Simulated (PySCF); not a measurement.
Work out the structure from these simulated measurements.

Formula: C3H5F.

* XPS: C1s 290.3, C1s 291.4, C1s 293.1, F1s 692.9 eV [ΔSCF SCAN, pcX-2 on the ionised atom, pcseg-1 elsewhere, spin-free X2C]
* Valence photoelectron: vertical ionisation energy: 9.83 eV [ΔSCF CAM-B3LYP/def2-SVPD]
* Triplet: lowest triplet excitation (Tamm–Dancoff): 4.39 eV [TDA CAM-B3LYP/def2-SVPD]
* Rotational structure: rotational constants A, B, C: 10.204, 9.108, 4.962 GHz [PBE0-D3(BJ)/def2-SVP]
* Couplings: largest of the computed one-bond spin–spin couplings (means over like bonds): 19F–13C -330.1, 13C–1H +173.0, 13C–1H +170.4, 13C–1H +135.1 (×3), 13C–13C +97.8, 13C–13C +56.5 Hz [B3LYP/pcJ-1]
* Dipole: 1.62 D [CAM-B3LYP/def2-SVPD]
* 13C NMR: chemical shifts (computed TMS as zero) by class: 174.9 (1 C), 97.0 (1 C), 19.1 (1 C) ppm [GIAO HF/pcSseg-2]
* UV, strongest line: among the 10 lowest singlet transitions: S2 at 7.42 eV (167 nm, f = 0.418) [TDDFT CAM-B3LYP/def2-SVPD]
* UV, first state: lowest singlet excitation: 6.96 eV (178 nm, f = 0.016) [TDDFT CAM-B3LYP/def2-SVPD]
* NMR, other nuclei: isotropic shieldings of nuclei other than C and H, by class: 319 (1 F) ppm [GIAO HF/pcSseg-2]

Electronic properties: PySCF, gas phase, density fitting. Levels stand in brackets. Isolated species at its PBE0-D3(BJ)/def2-SVP geometry, gas phase. NMR values are class means; diastereotopic atoms form classes of their own.

Question: Give a SMILES that accounts for the data.

Answer: Numbering: `[CH2:1]=[C:2]([CH3:3])[F:4]`. Its formula, C3H5F, gives 1 degree of unsaturation: 0 rings and 1 π bond in the structure found. 3 carbons fall into 3 classes; from least to most shielded: vinylic C–F carbon [C2] (174.9 ppm), terminal =CH2 carbon [C1] (97.0 ppm), allylic carbon [C3] (19.1 ppm). The other shieldings belong to: 319 ppm, vinyl fluorine [F4]. The couplings run between: -330.1 Hz, vinyl fluorine [F4] and vinylic C–F carbon [C2]; +173.0 Hz, terminal =CH2 carbon [C1] and its hydrogen; +170.4 Hz, terminal =CH2 carbon [C1] and its hydrogen; +135.1 Hz, allylic carbon [C3] and its hydrogen (with 2 like pairs); +97.8 Hz, terminal =CH2 carbon [C1] and vinylic C–F carbon [C2]; +56.5 Hz, vinylic C–F carbon [C2] and allylic carbon [C3]. The core levels belong to: C1s 290.3 eV, terminal =CH2 carbon [C1]; C1s 291.4 eV, allylic carbon [C3]; C1s 293.1 eV, vinylic C–F carbon [C2]; F1s 692.9 eV, vinyl fluorine [F4]. The hole state at 293.1 eV has ⟨S²⟩ = 0.85 against 0.75, so that value is less sure. The first electron is taken from the HOMO, whose largest Löwdin shares are 0.40 on the terminal =CH2 carbon, 0.31 on the vinylic C–F carbon, 0.12 on the vinyl fluorine and 0.06 on the allylic carbon. The optimised geometry has point group Cs and is an asymmetric top. Structure: 2-fluoropropene, `C=C(C)F`. Computed isomers that give other values at the same levels: `C=CCF` (core binding energies: C1s 290.4, C1s 290.9, C1s 293.4, F1s 692.7 eV); `C/C=C/F` (core binding energies: C1s 290.7, C1s 291.2, C1s 292.7, F1s 693.0 eV); `FC1CC1` (core binding energies: C1s 291.0 (×2), C1s 293.1, F1s 692.6 eV). The assignments are read from this structure; whether some other isomer fits the data as well wasn't checked.

Cost: 8 timed runs behind this (inputs of 9 atoms) took 6.2 to 14 s of wall time each (median 13 s), on one thread of Arm Neoverse V1 (where recorded). For example: HF/pcSseg-2 NMR shielding, 6.2 s; PBE0-D3(BJ)/def2-SVP geometry optimisation, 13 s; TDDFT CAM-B3LYP/def2-SVPD, 14 s; B3LYP/pcJ-1 indirect spin-spin coupling, 14 s. This isn't a like-for-like benchmark. Some hosts were shared with other jobs, which can slow a run.
